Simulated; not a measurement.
Stretching the C1–H2 bond in CH (multiplicity 2 held). Energies count from the point at 1.124 Å.


Signs of static correlation in cc-pVTZ, with CASSCF(5,5), from runs.

| R (Å) | T1 of restricted CCSD | ⟨S²⟩ of UHF | largest double amplitude of restricted CCSD | weight of the CASSCF reference in MRCISD | CASSCF natural occupations |
|---|---|---|---|---|---|
| 0.899 | 0.016 | 1.158 | 0.106 | 0.966 | 1.99 1.92 1.00 0.07 0.01 |
| 1.011 | 0.016 | 1.131 | 0.099 | 0.966 | 1.99 1.93 1.00 0.07 0.02 |
| 1.124 | 0.017 | 1.101 | 0.091 | 0.965 | 1.98 1.93 1.00 0.07 0.02 |
| 1.236 | 0.018 | 1.069 | 0.082 | 0.964 | 1.97 1.93 1.00 0.07 0.03 |
| 1.348 | 0.019 | 1.038 | 0.075 | 0.964 | 1.96 1.92 1.00 0.07 0.05 |
| 1.517 | 0.023 | 1.027 | [?] | 0.963 | 1.95 1.90 1.00 0.08 0.06 |
| 1.685 | 0.030 | [?] | 0.157 | 0.963 | 1.95 1.86 1.00 0.13 0.06 |
| 1.966 | 0.050 | 1.485 | 0.261 | 0.963 | 1.95 1.75 1.00 0.25 0.05 |
| 2.247 | 0.094 | 1.638 | 0.359 | 0.964 | 1.95 1.58 1.00 0.42 0.05 |
| 2.584 | 0.220 | 1.712 | 0.349 | 0.965 | 1.95 1.37 1.00 0.63 0.05 |
| 3.034 | 0.374 | 1.746 | 0.141 | 0.965 | 1.95 1.19 1.00 0.81 0.05 |
| 3.595 | 0.446 | 1.756 | 0.119 | 0.965 | 1.95 1.08 1.00 0.92 0.05 |
| 4.494 | 0.179 | 1.759 | 0.886 | 0.965 | 1.95 1.02 1.00 0.98 0.05 |

### Question
Some entries are withheld; supply them.

### Answer

- 1.517, largest double amplitude of restricted CCSD: 0.101
- 1.685, ⟨S²⟩ of UHF: 1.188

Doubts at one or more of the structures used: a restricted determinant that unrestricted orbitals would lower (RO-CCSD(T)/cc-pVTZ); T1 above 0.05 (RO-CCSD(T)/cc-pVTZ, U-CCSD(T)/cc-pVTZ); other coupled-cluster roots lie near (RO-CCSD(T)/cc-pVTZ); a spin-contaminated determinant (U-CCSD(T)/cc-pVTZ).
